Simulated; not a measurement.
The input (input.yaml):

```yaml
crystal:
  periodic: [false, false, false]
  atoms:
    - { symbol: Si, position_ang: [0.0, 0.0, 0.0] }
    - { symbol: H, position_ang: [0.0, 0.0, 1.81] }
    - { symbol: Si, position_ang: [2.0935, 0.0, -0.7393] }
    - { symbol: H, position_ang: [2.5508, -1.3762, -0.9079] }
    - { symbol: H, position_ang: [2.1573, 0.6939, -2.0222] }
    - { symbol: H, position_ang: [2.951, 0.6823, 0.2255] }
    - { symbol: H, position_ang: [-0.6877, 1.1914, -0.4862] }
    - { symbol: H, position_ang: [-0.6877, -1.1914, -0.4862] }
    - { symbol: "N", position_ang: [-2.0118, 0.0, 0.6685] }
    - { symbol: H, position_ang: [-2.7319, -0.6071, 0.1822] }
    - { symbol: H, position_ang: [-2.2977, 0.6071, 1.489] }
    - { symbol: H, position_ang: [-0.9927, 0.0, 1.7642] }
basis:
  gaussian: { orbitals: cc-pVDZ }
hamiltonian:
  xc: pbe
relax:
  f_tol: 0.15
  max_steps: 25
  restrain:
    - { distance: [0, 8], at: 3.02, k: 30.0 }
    - { distance: [11, 1], at: 1.86, k: 30.0 }
    - { distance: [0, 1], at: 1.46, k: 30.0 }
    - { distance: [11, 8], at: 1.06, k: 30.0 }
```

Command:

```bash
$ dft run input.yaml --threads 2 --pin off --max-ram 3072MiB --backend cpu --events-out ev --progress --plain --runs-dir out
```

Hardware: 2 threads of Intel(R) Xeon(R) Platinum 8175M CPU @ 2.50GHz (Skylake/Cascade Lake), on a shared host.

**Question.** Roughly how long does this run take, and how much memory?

**Answer.** 22 s, with a peak of 0.15 GiB, for 11 ionic steps.
